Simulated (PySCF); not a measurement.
Species: C₅H₈.
Structure used (PBE0-D3(BJ)/def2-TZVP), in Å, numbered top down from 1:
```xyz
13
C5H8 angstrom
C      2.3149    0.5698    0.2828
C      1.0607    0.2603    0.1271
C     -0.1964   -0.0503   -0.0274
C     -1.1509    0.8607   -0.7432
C     -0.7600   -1.3354    0.5055
H      2.6558    1.1245    1.1522
H      3.0646    0.2851   -0.4498
H     -0.6534    1.7576   -1.1099
H     -1.9649    1.1615   -0.0755
H     -1.6085    0.3432   -1.5927
H     -1.5649   -1.1323    1.2196
H      0.0022   -1.9336    1.0031
H     -1.1936   -1.9281   -0.3065
```

All values: wB97X-D/pcSseg-2 (PySCF, non-relativistic), on one gas-phase PBE0-D3(BJ)/def2-TZVP geometry that isn't relaxed in the solvent. The solvent is an IEF-PCM continuum (Bondi radii, 1.10 Å for H, scaled by 1.2). Only the electrostatic response of the medium enters.

Gas phase at wB97X-D/pcSseg-2: HOMO -8.70 eV, LUMO 2.26 eV, dipole 0.64 D.

Q: What does the continuum do to the energy, the frontier levels and the dipole at wB97X-D/pcSseg-2 in chloroform?

A: 
```csv
solvent,ε,E(solvent) − E(gas) (kcal/mol),polarisation term (kcal/mol),distortion of the solute (kcal/mol),HOMO (eV),LUMO (eV),dipole (D)
chloroform,4.711,-1.48,-1.61,0.13,-8.71,2.30,0.87
```

Polarisation term: ½ Σ q·V over the induced surface charges. Distortion: the rise of the solute's own energy as its density leaves the gas-phase optimum.

Q: Give the dipole vector in the frame of the coordinates (D, pointing from negative to positive charge), gas and chloroform.

A: Gas (-0.62, -0.15, -0.07), solvent (-0.84, -0.21, -0.10). Its length changes by +36 % and its direction by less than 1°.

The pairwise dispersion term of wB97X-D wasn't added to the energies; at a given geometry it leaves orbitals and properties as they are.

Run times: of two timed runs behind this (wB97X-D/pcSseg-2 NMR shielding; inputs of 13 atoms), the shorter took 36 s of wall time and the longer 55 s, on 2 threads of Intel Xeon at 2.7 GHz. The hosts were shared with other jobs, which can slow a run.
